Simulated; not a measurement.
Start from `CC1=CS1` and change one atom or group to get `NC1=CS1`.

PBE0-D4/def2-TZVP geometries, multiplicity 1. Each molecule was computed in one conformer, which needn't be the lowest.

| property | `CC1=CS1` |
| --- | --- |
| size of the dipole moment (ωB97M-V/def2-TZVPP) / D | 2.77 |
| LUMO energy (PBE0/def2-TZVPP) / eV | -0.12 |
| HOMO–LUMO gap (ωB97M-V/def2-TZVPP) / eV | 9.57 |
| zero-point energy (PBE0-D4/def2-TZVP) / kJ/mol | 152.1 |
| HOMO energy (PBE/def2-TZVPP) / eV | -4.16 |
| LUMO energy (B3LYP/def2-TZVPP) / eV | -0.35 |

Question: What does the change do to each property? (An estimate is asked.)

Answer: The calculation gave: 
```json
{"property": "size of the dipole moment (ωB97M-V/def2-TZVPP) / D", "`NC1=CS1`": "3.36", "shift": "0.59"}
{"property": "LUMO energy (PBE0/def2-TZVPP) / eV", "`NC1=CS1`": "0.06", "shift": "0.18"}
{"property": "HOMO–LUMO gap (ωB97M-V/def2-TZVPP) / eV", "`NC1=CS1`": "9.13", "shift": "-0.44"}
{"property": "zero-point energy (PBE0-D4/def2-TZVP) / kJ/mol", "`NC1=CS1`": "123.3", "shift": "-28.8"}
{"property": "HOMO energy (PBE/def2-TZVPP) / eV", "`NC1=CS1`": "-3.84", "shift": "0.32"}
{"property": "LUMO energy (B3LYP/def2-TZVPP) / eV", "`NC1=CS1`": "-0.20", "shift": "0.15"}
```

With PBE0 the HOMO rises by 0.32 eV and the LUMO rises by 0.18 eV, so the gap narrows by about 0.14 eV. PBE moves the HOMO by 0.32 eV and ωB97M-V by 0.33 eV. The zero-point energy changes by -28.8 kJ/mol with -3 modes. Dipoles are sizes alone; their direction can turn.

B3LYP here is the variant with VWN-RPA as its local correlation; programs differ in this.

Positive LUMOs are unbound, so they and the gaps depend on the basis.

Wall-clock times of runs on species here (7 to 8 atoms): PBE0-D4/def2-TZVPP single point (2 runs), 2.1 to 2.4 s each; B97M-V/def2-TZVPP single point (2 runs), 7 to 8 s each; wB97M-V/def2-TZVPP single point (2 runs), 9 s each; PBE0-D4/def2-TZVP relaxation (2 runs), 21 to 23 s each; PBE0-D4/def2-TZVP vibrational analysis (2 runs), 75 to 80 s each. They ran on 2 threads of Arm Neoverse V1 or Arm Neoverse V2. The hosts were shared, and the program was a development build.
